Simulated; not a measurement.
Consider the substitution at a C–C bond: `C/C(S)=C/N` + `C=C(O)Cl` → `C=C(Cl)OC` + `N/C=C\S`.

Isolated molecules relaxed with PBE0-D4/def2-TZVP; ΔE leaves out vibrations. CCSD(T)/CBS is the MP2 limit (def2-TZVPP, def2-QZVPP) plus CCSD(T) − MP2 in def2-TZVPP, frozen cores. Double bonds are as drawn, so ΔE can hold a change between cis and trans. DFT in def2-TZVPP. B3LYP here is the variant with VWN-RPA as its local correlation; programs differ in this. Each species was taken in one conformer, which may not be the lowest.

`C/C(S)=C/N`:

```xyz
12

C    -1.613   -0.642    0.047
C    -0.255   -0.058    0.255
S     0.082    0.733    1.803
C     0.725   -0.147   -0.656
N     1.959    0.446   -0.599
H    -1.663   -1.175   -0.907
H    -1.875   -1.342    0.845
H    -2.387    0.133    0.037
H    -0.417    1.954    1.526
H     0.530   -0.696   -1.575
H     2.705   -0.017   -1.087
H     2.209    0.810    0.310
```

`C=C(O)Cl`:

Z-matrix (Å, degrees):
```
C
C 1 1.327
H 1 1.078 2 120.8
H 1 1.083 2 120.4 3 -180.0
O 2 1.343 1 127.4 3 180.0
Cl 2 1.717 1 122.4 3 -0.0
H 5 0.964 2 108.5 1 -0.0
```

`C=C(Cl)OC`:

Z-matrix (Å, degrees):
```
C
O 1 1.420
H 1 1.088 2 105.9
H 1 1.092 2 111.1 3 -119.1
H 1 1.094 2 110.6 3 118.9
C 2 1.336 1 117.3 3 -176.7
Cl 6 1.746 2 115.6 1 -52.9
C 6 1.324 2 123.4 1 131.0
H 8 1.082 6 119.0 2 -4.9
H 8 1.079 6 121.1 2 173.6
```

`N/C=C\S`:

Z-matrix (Å, degrees):
```
N
C 1 1.363
H 1 1.004 2 117.6
H 1 1.010 2 115.4 3 142.2
C 2 1.341 1 126.2 3 -156.8
H 2 1.086 1 114.9 3 26.3
S 5 1.758 2 121.6 1 6.9
H 5 1.081 2 120.1 1 -176.3
H 7 1.348 5 99.3 2 -88.9
```

```csv
level,ΔE (kJ/mol),difference from CCSD(T)/CBS
PBE-D4,50.1,-1.3
r2SCAN-D4,49.2,-2.2
PBE0-D4,52.3,0.9
B3LYP-D4,44.1,-7.3
ωB97X-V,46.9,-4.5
ωB97M-V,49.2,-2.2
B2PLYP,46.6,-4.8
PBE0,51.4,0.0
SCS-MP2/def2-TZVPP,50.9,-0.5
CCSD/def2-TZVPP,49.5,-1.9
CCSD(T)/CBS,51.4,0
```

Largest T1 diagnostic among the species: 0.012.

In def2-TZVPP, CCSD(T) changes the Hartree–Fock value by +11.4 kJ/mol (the triples alone add +0.6 kJ/mol) and MP2 changes it by +17.9 kJ/mol.

CCSD(T)/CBS has its own doubt, a few kJ/mol and more with outer-core shells, so smaller differences from it don't rank the levels.

Wall-clock times of runs on species here (7 to 12 atoms): PBE-D4/def2-TZVPP single point (4 runs), 1.2 to 3 s each; B3LYP-D4/def2-TZVPP single point (4 runs), 1.8 to 4.9 s each; wB97X-V/def2-TZVPP single point (4 runs), 3.3 to 8.5 s each; wB97M-V/def2-TZVPP single point (4 runs), 4.2 to 13 s each; PBE0-D4/def2-TZVP relaxation (4 runs), 10 to 32 s each; CCSD(T)/def2-TZVPP single point (4 runs), 20 s to 2.8 min each. They ran on 2 to 4 threads of various Arm Neoverse and Intel Xeon processors. The hosts were shared with other jobs. The program was a development build.
